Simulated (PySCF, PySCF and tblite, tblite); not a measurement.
# Bicyclo[3.1.0]hexane (C6H10): conformers and averaged spectra, part 2 of 2

PySCF and tblite. Atoms count from 0.

### Step 9. Couplings, conformer 1: B3LYP/pcSseg-1+pcJ-1

The job: settings as JSON, then the geometry in Å.

```
{"job": {"xc": "B3LYP", "basis": {"default": "pcSseg-1", "H": "pcJ-1"}, "nuclei": ["H", "F", "P", "Si", "B"], "kind": "j"}, "charge": 0, "multiplicity": 1}
C      1.307938     0.028883     0.436008
C      0.550243    -1.260623     0.087130
C     -0.839678    -0.796076    -0.300838
C     -1.509499     0.213030     0.586806
C     -0.761222     0.673601    -0.630892
C      0.677280     1.115661    -0.447168
H      2.394103    -0.062619     0.287245
H      1.162357     0.275767     1.499492
H      1.015082    -1.757324    -0.781444
H      0.554556    -1.987826     0.915614
H     -1.471600    -1.470288    -0.885520
H     -2.600279     0.262217     0.545636
H     -1.096182     0.413794     1.580210
H     -1.334924     1.094240    -1.461362
H      0.774419     2.122258    -0.008360
H      1.169806     1.144251    -1.433968
```

Standard output:

```text
coarse grid: 12720 points
cycle   1  E = -234.5139752313  dE =  7.199e-01  |g| = 4.376e-01  |ddm| = 3.072e+00
cycle   2  E = -234.4755890545  dE =  3.839e-02  |g| = 5.963e-01  |ddm| = 9.971e-01
cycle   3  E = -234.5681122486  dE = -9.252e-02  |g| = 4.602e-02  |ddm| = 6.474e-01
cycle   4  E = -234.5684929684  dE = -3.807e-04  |g| = 1.561e-02  |ddm| = 6.592e-02
cycle   5  E = -234.5685353192  dE = -4.235e-05  |g| = 7.676e-03  |ddm| = 1.756e-02
cycle   6  E = -234.5685490614  dE = -1.374e-05  |g| = 8.059e-04  |ddm| = 6.990e-03
cycle   7  E = -234.5685492235  dE = -1.622e-07  |g| = 1.913e-04  |ddm| = 1.197e-03
final grid: 120968 points
cycle   8  E = -234.6201404038  dE = -5.194e-05  |g| = 6.080e-03  |ddm| = 3.462e-02
cycle   9  E = -234.6201321733  dE =  8.231e-06  |g| = 8.403e-03  |ddm| = 1.343e-02
cycle  10  E = -234.6201500962  dE = -1.792e-05  |g| = 4.174e-04  |ddm| = 8.383e-03
cycle  11  E = -234.6201501285  dE = -3.232e-08  |g| = 1.781e-04  |ddm| = 6.609e-04
cycle  12  E = -234.6201501348  dE = -6.353e-09  |g| = 6.294e-05  |ddm| = 1.729e-04
cycle  13  E = -234.6201501358  dE = -9.256e-10  |g| = 8.418e-06  |ddm| = 6.861e-05
converged SCF energy = -234.6201501358

Indirect spin-spin couplings (Hz)
  i      j    bonds     total        FC       PSO       DSO        SD
  6 H    7 H    2    -14.929   -14.930     1.943    -1.942         -
  6 H    8 H    3      9.036     9.060    -0.120     0.095         -
  6 H    9 H    3      0.344     0.557     0.916    -1.130         -
  6 H   10 H    4      0.178     0.434     1.558    -1.813         -
  6 H   11 H    5     -0.641    -0.388     1.549    -1.802         -
  6 H   12 H    5     -0.322    -0.158     1.004    -1.169         -
  6 H   13 H    4      0.180     0.436     1.558    -1.813         -
  6 H   14 H    3      0.344     0.558     0.916    -1.129         -
  6 H   15 H    3      9.030     9.055    -0.119     0.094         -
  7 H    8 H    3     12.801    13.184     2.152    -2.535         -
  7 H    9 H    3      8.730     8.734    -0.230     0.226         -
  7 H   10 H    4     -0.736    -0.447     1.621    -1.909         -
  7 H   11 H    5      0.181     0.366     0.990    -1.175         -
  7 H   12 H    5      0.279    -0.141    -2.282     2.702         -
  7 H   13 H    4     -0.736    -0.447     1.620    -1.909         -
  7 H   14 H    3      8.729     8.733    -0.230     0.227         -
  7 H   15 H    3     12.802    13.186     2.152    -2.536         -
  8 H    9 H    2    -13.582   -13.567     2.013    -2.028         -
  8 H   10 H    3      5.175     5.243     0.071    -0.139         -
  8 H   11 H    4      0.459     0.704     1.563    -1.808         -
  8 H   12 H    4     -1.028    -0.745     1.496    -1.779         -
  8 H   13 H    4     -0.511    -0.292     0.930    -1.149         -
  8 H   14 H    4     -0.745    -0.461     1.557    -1.840         -
  8 H   15 H    4     -0.273    -0.250    -0.397     0.373         -
  9 H   10 H    3      0.277     0.475     0.872    -1.070         -
  9 H   11 H    4     -0.388    -0.175     1.033    -1.246         -
  9 H   13 H    4     -0.478    -0.186     1.765    -2.058         -
  9 H   14 H    4     -0.472    -0.224     1.505    -1.754         -
  9 H   15 H    4     -0.744    -0.461     1.557    -1.840         -
 10 H   11 H    3      9.051     9.085     0.175    -0.209         -
 10 H   12 H    3      3.904     4.237     2.215    -2.548         -
 10 H   13 H    3      6.877     6.959     0.343    -0.425         -
 10 H   14 H    4     -0.479    -0.187     1.765    -2.058         -
 10 H   15 H    4     -0.511    -0.292     0.929    -1.148         -
 11 H   12 H    2     -6.060    -5.980     2.599    -2.679         -
 11 H   13 H    3      9.053     9.087     0.174    -0.208         -
 11 H   14 H    4     -0.389    -0.175     1.033    -1.246         -
 11 H   15 H    4      0.454     0.699     1.562    -1.808         -
 12 H   13 H    3      3.909     4.243     2.215    -2.549         -
 12 H   15 H    4     -1.029    -0.746     1.496    -1.779         -
 13 H   14 H    3      0.277     0.475     0.871    -1.070         -
 13 H   15 H    3      5.170     5.238     0.071    -0.139         -
 14 H   15 H    2    -13.580   -13.564     2.013    -2.029         -
```

It took 22 s on 1 thread of Arm Neoverse V1, shared host; peak memory 0.97 GiB.

In short: HOMO -7.35 eV, LUMO 1.12 eV; dipole 0.20 D.

### Step 10. Couplings, conformer 2: B3LYP/pcSseg-1+pcJ-1

The job: settings as JSON, then the geometry in Å.

```
{"job": {"xc": "B3LYP", "basis": {"default": "pcSseg-1", "H": "pcJ-1"}, "nuclei": ["H", "F", "P", "Si", "B"], "kind": "j"}, "charge": 0, "multiplicity": 1}
C     -1.471882    -0.000047    -0.273471
C     -0.444973    -1.039821    -0.749222
C      0.736973    -0.885904     0.201545
C      1.716865     0.211088    -0.089143
C      0.608543     0.452318     0.891317
C     -0.652520     1.131031     0.368102
H     -2.111514    -0.458618     0.499063
H     -2.140397     0.349249    -1.076501
H     -0.854598    -2.060941    -0.726854
H     -0.137297    -0.847483    -1.791379
H      1.091821    -1.763452     0.749313
H      2.733812     0.107684     0.300041
H      1.657507     0.708526    -1.063941
H      0.868052     0.562147     1.948042
H     -0.399988     1.909273    -0.372356
H     -1.208005     1.633895     1.174034
```

Standard output:

```text
coarse grid: 12720 points
cycle   1  E = -234.5108218265  dE =  6.988e-01  |g| = 4.337e-01  |ddm| = 3.072e+00
cycle   2  E = -234.4748883009  dE =  3.593e-02  |g| = 5.839e-01  |ddm| = 9.680e-01
cycle   3  E = -234.5641270155  dE = -8.924e-02  |g| = 4.634e-02  |ddm| = 6.153e-01
cycle   4  E = -234.5645049774  dE = -3.780e-04  |g| = 1.759e-02  |ddm| = 6.531e-02
cycle   5  E = -234.5645630305  dE = -5.805e-05  |g| = 7.700e-03  |ddm| = 1.944e-02
cycle   6  E = -234.5645769532  dE = -1.392e-05  |g| = 7.746e-04  |ddm| = 7.373e-03
cycle   7  E = -234.5645771086  dE = -1.554e-07  |g| = 1.546e-04  |ddm| = 1.276e-03
final grid: 120968 points
cycle   8  E = -234.6155082321  dE = -4.619e-05  |g| = 5.894e-03  |ddm| = 2.920e-02
cycle   9  E = -234.6155010113  dE =  7.221e-06  |g| = 7.997e-03  |ddm| = 1.271e-02
cycle  10  E = -234.6155173602  dE = -1.635e-05  |g| = 4.357e-04  |ddm| = 7.744e-03
cycle  11  E = -234.6155173943  dE = -3.409e-08  |g| = 1.990e-04  |ddm| = 6.782e-04
cycle  12  E = -234.6155174026  dE = -8.347e-09  |g| = 5.992e-05  |ddm| = 1.884e-04
cycle  13  E = -234.6155174035  dE = -8.451e-10  |g| = 7.668e-06  |ddm| = 6.998e-05
converged SCF energy = -234.6155174035

Indirect spin-spin couplings (Hz)
  i      j    bonds     total        FC       PSO       DSO        SD
  6 H    7 H    2    -13.703   -13.658     2.013    -2.057         -
  6 H    8 H    3     10.632    10.620    -0.267     0.280         -
  6 H    9 H    3     13.092    13.470     2.121    -2.500         -
  6 H   10 H    4     -0.305    -0.143     0.471    -0.633         -
  6 H   11 H    5     -0.328    -0.103     1.337    -1.562         -
  6 H   12 H    5     -0.169     0.071     1.273    -1.513         -
  6 H   13 H    4     -0.305    -0.143     0.469    -0.631         -
  6 H   14 H    3     13.101    13.479     2.122    -2.500         -
  6 H   15 H    3     10.620    10.607    -0.267     0.279         -
  7 H    8 H    3      0.397     0.626     0.987    -1.217         -
  7 H    9 H    3      7.597     7.603    -0.135     0.129         -
  7 H   10 H    4     -0.564    -0.282     1.647    -1.929         -
  7 H   11 H    5      1.090     1.325     1.332    -1.567         -
  7 H   13 H    4     -0.564    -0.282     1.647    -1.929         -
  7 H   14 H    3      7.590     7.596    -0.134     0.127         -
  7 H   15 H    3      0.396     0.626     0.987    -1.216         -
  8 H    9 H    2    -14.832   -14.807     1.946    -1.971         -
  8 H   10 H    3      7.877     7.889    -0.146     0.134         -
  8 H   11 H    4      0.664     0.893     1.375    -1.604         -
  8 H   13 H    4     -0.524    -0.273     1.321    -1.572         -
  8 H   14 H    4     -0.894    -0.605     1.582    -1.871         -
  8 H   15 H    4      1.339     1.590     1.418    -1.669         -
  9 H   10 H    3      2.634     2.944     1.618    -1.927         -
  9 H   11 H    4      0.213     0.419     1.036    -1.242         -
  9 H   12 H    4     -0.428    -0.686    -1.455     1.713         -
  9 H   13 H    4     -0.223     0.076     1.779    -2.078         -
  9 H   15 H    4     -0.894    -0.605     1.581    -1.871         -
 10 H   11 H    3      9.380     9.429     0.208    -0.257         -
 10 H   12 H    3      3.999     4.344     2.242    -2.586         -
 10 H   13 H    3      8.235     8.314     0.315    -0.394         -
 10 H   14 H    4     -0.228     0.071     1.779    -2.078         -
 10 H   15 H    4     -0.523    -0.272     1.323    -1.574         -
 11 H   12 H    2     -5.150    -5.038     2.636    -2.748         -
 11 H   13 H    3      9.371     9.420     0.211    -0.260         -
 11 H   14 H    4      0.218     0.424     1.037    -1.243         -
 11 H   15 H    4      0.670     0.899     1.376    -1.605         -
 12 H   13 H    3      3.983     4.327     2.241    -2.585         -
 12 H   14 H    4     -0.429    -0.688    -1.463     1.722         -
 13 H   14 H    3      2.644     2.953     1.619    -1.929         -
 13 H   15 H    3      7.875     7.887    -0.145     0.133         -
 14 H   15 H    2    -14.833   -14.808     1.945    -1.970         -
```

Run time: 21 s. Hardware: 1 thread of Arm Neoverse V1, shared host; peak memory 0.98 GiB.

In short: HOMO -7.33 eV, LUMO 1.06 eV; dipole 0.23 D.

### Step 11. The ensemble: properties at WP04/pcSseg-1 in chloroform

The job: settings as JSON, then the geometry in Å.

```
{"job": {"study": "conf", "smiles": "C1C[C@@H]2C[C@@H]2C1", "search": {"seed": 1248, "n_embed": 90, "ff_keep": 14, "window": 3.0, "nmax": 8, "temps": [220, 260, 298.15, 340, 380], "t_ref": 298.15, "order": 0.0005, "geom": true}, "level": {"nmr": {"xc": "WP04", "basis": "pcSseg-1", "solvent": "chloroform"}, "sp": {"xc": "PBE0", "basis": "def2-TZVP", "solvent": "chloroform"}, "j": {"xc": "B3LYP", "basis": {"default": "pcSseg-1", "H": "pcJ-1"}, "nuclei": ["H", "F", "P", "Si", "B"], "top": 4}}, "kind": "conf"}, "charge": 0, "multiplicity": 1}
C      1.307938     0.028883     0.436008
C      0.550243    -1.260623     0.087130
C     -0.839678    -0.796076    -0.300838
C     -1.509499     0.213030     0.586806
C     -0.761222     0.673601    -0.630892
C      0.677280     1.115661    -0.447168
H      2.394103    -0.062619     0.287245
H      1.162357     0.275767     1.499492
H      1.015082    -1.757324    -0.781444
H      0.554556    -1.987826     0.915614
H     -1.471600    -1.470288    -0.885520
H     -2.600279     0.262217     0.545636
H     -1.096182     0.413794     1.580210
H     -1.334924     1.094240    -1.461362
H      0.774419     2.122258    -0.008360
H      1.169806     1.144251    -1.433968
```

Standard output:

```text
conformer  sym    E(xTB)   E(DFT)   G(298.15 K)  weight  dipole/D
    1     Cs      0.000    0.000    0.000   0.9966    0.234
    2     Cs      1.844    3.539    3.357   0.0034    0.257

mean shielding (ppm) by class
class atoms           220 K      260 K   298.15 K      340 K      380 K
  0 C  0            147.123    147.109    147.083    147.034    146.968
  1 C  1,5           140.31    140.307    140.301    140.289    140.274
  2 C  2,4          152.496    152.492    152.484     152.47     152.45
  3 C  3            163.828    163.811     163.78    163.722    163.643
  4 H  6             30.268     30.267     30.266     30.264     30.262
  5 H  7             30.578     30.577     30.576     30.574     30.572
  6 H  8,15          29.953     29.953     29.953     29.952      29.95
  7 H  9,14          29.971     29.971     29.972     29.974     29.976
  8 H  10,13          30.51      30.51     30.509     30.508     30.507
  9 H  11            31.276     31.276     31.274     31.272     31.269
 10 H  12            31.317     31.317     31.317     31.318     31.319
```

The search (ETKDG and KDG, MMFF94s, GFN2-xTB) embedded 90 structures, kept 2 distinct ones after the force field and 2 after xTB; 2 were carried on (window 3.0 kcal/mol at the search's own energies). Energies: PBE0/def2-TZVP in chloroform with D3(BJ).

Conformer by conformer (298 K):

```csv
no.,group,mirror pair,ΔE xTB,ΔE DFT,ΔG,weight (%),μ (D),"A, B, C (GHz)"
1,Cs,no,0.00,0.00,0.00,99.7,0.23,"5.59, 4.26, 3.14"
2,Cs,no,1.84,3.54,3.36,0.3,0.26,"5.94, 4.07, 2.92"
```

Energies in kcal/mol. ΔG holds xTB vibrations and rotation, symmetry numbers and mirror pairs.

Weights (%) by temperature:

```csv
no.,220 K,260 K,298 K,340 K,380 K
1,100.0,99.9,99.7,99.3,98.8
2,0.0,0.1,0.3,0.7,1.2
```

How the weights hang on the way they are made:

```csv
scheme,1,2,mean μ (D)
DFT free energy,100,0,0.23
"DFT energy, symmetry counted",100,0,0.23
DFT energy alone,100,0,0.23
"xTB energy, symmetry counted",96,4,0.23
xTB free energy,94,6,0.23
lowest conformer only,100,0,0.23
equal weights,50,50,0.24
```

Shifts against references run at the same level (1H TMS 31.55, 13C TMS 173.1 ppm of shielding), by class of atoms, at 298 K:

```csv
atoms,environment,no. 1,no. 2,average
"C1, C5",sp3 CH2 in a ring,32.8,35.9,32.8
C0,sp3 CH2 in a ring,26.0,39.3,26.0
"C2, C4",three-membered-ring carbon,20.6,24.6,20.6
C3,three-membered-ring carbon,9.3,25.2,9.3
"H8, H15",hydrogen on an sp3 CH2 in a ring,1.59,1.84,1.59
"H9, H14",hydrogen on an sp3 CH2 in a ring,1.58,1.10,1.58
H6,hydrogen on an sp3 CH2 in a ring,1.28,1.79,1.28
"H10, H13",hydrogen on a three-membered-ring carbon,1.04,1.24,1.04
H7,hydrogen on an sp3 CH2 in a ring,0.97,1.50,0.97
H11,hydrogen on a three-membered-ring carbon,0.27,0.92,0.27
H12,hydrogen on a three-membered-ring carbon,0.23,0.01,0.23
```

Couplings (Hz, B3LYP/pcSseg-1+pcJ-1; one pair named for each class, the eight largest averages at most for each number of bonds), from conformers that hold 100 % of the weight:

```csv
pair,bonds,no. 1,no. 2,average
H6–H7,2,-14.9,-13.7,-14.9
H8–H9,2,-13.6,-14.8,-13.6
H11–H12,2,-6.1,-5.2,-6.1
H7–H8,3,12.8,0.4,12.8
H10–H11,3,9.1,9.4,9.1
H6–H8,3,9.0,10.6,9.0
H7–H9,3,8.7,7.6,8.7
H10–H13,3,6.9,8.2,6.9
H8–H10,3,5.2,7.9,5.2
H10–H12,3,3.9,4.0,3.9
H8–H12,4,-1.0,0.0,-1.0
H8–H14,4,-0.7,-0.9,-0.8
H7–H10,4,-0.7,-0.6,-0.7
H8–H13,4,-0.5,-0.5,-0.5
```

Effective distances for nuclear Overhauser effects, ⟨r⁻⁶⟩^(−1/6) as a mean over all pairs of two classes, so longer than the nearest pair where a class holds remote atoms (Å): H6···H7 1.76; H11···H12 1.83; H8···H9 1.99; H7···H12 2.27; H7···H9 2.42; H6···H8 2.43; H10···H11 2.51; H6···H9 2.74.

### Step 12. Summary of results

What follows sums up all 2 parts.

| quantity | value |
| --- | --- |
| conformers | 2; the first in weight is no. 1 (Cs), 100 % at 298 K |
| root-mean-square dipole | 0.23 D |
| averaged 13C shifts (WP04/pcSseg-1 in chloroform) | 32.8, 26.0, 20.6, 9.3 ppm |
| averaged 1H shifts (WP04/pcSseg-1 in chloroform) | 1.59, 1.58, 1.28, 1.04, 0.97, 0.27, 0.23 ppm |

**Reading.** At 298 K conformer 1 holds 100 % of the ensemble (100 % at 220 K, 99 % at 380 K). 
